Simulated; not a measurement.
A nudged elastic band was laid between two geometries of CH5ClSi (8 atoms, charge 0, multiplicity 1).

Theory: RKS PBE-D4/def2-SVP.

- movable images: 7
- climbing image: yes
- spring: 5.0 eV/Å²
- optimiser: quadratic models (default)
- start path: through a guess of the saddle point
- force threshold: 0.03 eV/Å
- iteration limit: 60
- end points: relaxed

First end point:

```xyz
8
Properties=species:S:1:pos:R:3
Si 0.407 0.009 0.033
C 0.860 0.005 1.855
H -0.046 -0.092 2.486
H 1.534 -0.848 2.078
H 1.380 0.943 2.133
H 1.629 0.157 -0.829
Cl -0.858 1.623 -0.369
H -0.320 -1.250 -0.348
```

Last end point:

```xyz
8
Properties=species:S:1:pos:R:3
Si 0.137 0.076 -1.076
C 1.251 -0.019 1.814
H 0.187 -0.259 1.991
H 1.899 -0.726 2.365
H 1.458 1.024 2.113
H 1.505 -0.117 0.727
Cl -1.125 1.641 -0.408
H -0.725 -1.073 -0.487
```

Q: Which bonds break or form, and what moves?

A: Bonds broken: Si1–C2, Si1–H6. Bonds formed: C2–H6. CH5ClSi becomes CH4 + ClHSi.

Q: Give the energies along the band, and the barrier.

A: The run converged. The highest image is number 5 of 0 to 8, 278.5 kJ/mol above the first end and 102.4 kJ/mol above the last; the last end lies 176.1 kJ/mol above the first. Neighbouring images differ by up to 1.3 eV, so the band resolves the path poorly. A vibrational analysis at the climbing image gives one clearly imaginary mode, 1113i cm⁻¹: a first-order saddle point. The orbitals stay closed-shell, which can raise the energy where a bond breaks towards radicals; this wasn't checked here.

| image | path coordinate (Å) | energy (kJ/mol) | Si1–C2 (Å) | Si1–H6 (Å) | C2–H6 (Å) |
| --- | --- | --- | --- | --- | --- |
| 0 | 0.00 | 0.0 | 1.88 | 1.50 | 2.80 |
| 1 | 0.37 | 1.0 | 1.88 | 1.50 | 2.77 |
| 2 | 0.73 | 18.6 | 1.85 | 1.49 | 2.53 |
| 3 | 1.10 | 87.1 | 1.88 | 1.47 | 2.21 |
| 4 | 1.47 | 211.9 | 2.03 | 1.46 | 1.89 |
| 5 | 1.83 | 278.5 | 2.27 | 1.52 | 1.61 |
| 6 | 2.53 | 183.4 | 2.73 | 1.94 | 1.15 |
| 7 | 3.23 | 175.7 | 3.11 | 2.29 | 1.12 |
| 8 | 3.93 | 176.1 | 3.10 | 2.27 | 1.12 |

Q: What is the geometry of the highest image?

A: 
```xyz
8
Properties=species:S:1:pos:R:3
Si 0.331 0.023 -0.491
C 0.997 0.008 1.678
H -0.011 0.204 2.089
H 1.368 -1.002 1.932
H 1.695 0.794 2.022
H 1.634 0.325 0.234
Cl -1.145 1.504 -0.265
H -0.282 -1.309 -0.162
```

The band took 19 iterations and of the order of 4 core-minutes.

The run took 4.5 min on 1 thread of Intel(R) Xeon(R) Platinum 8175M CPU @ 2.50GHz (Skylake/Cascade Lake), on a shared host, peak memory 0.17 GiB.
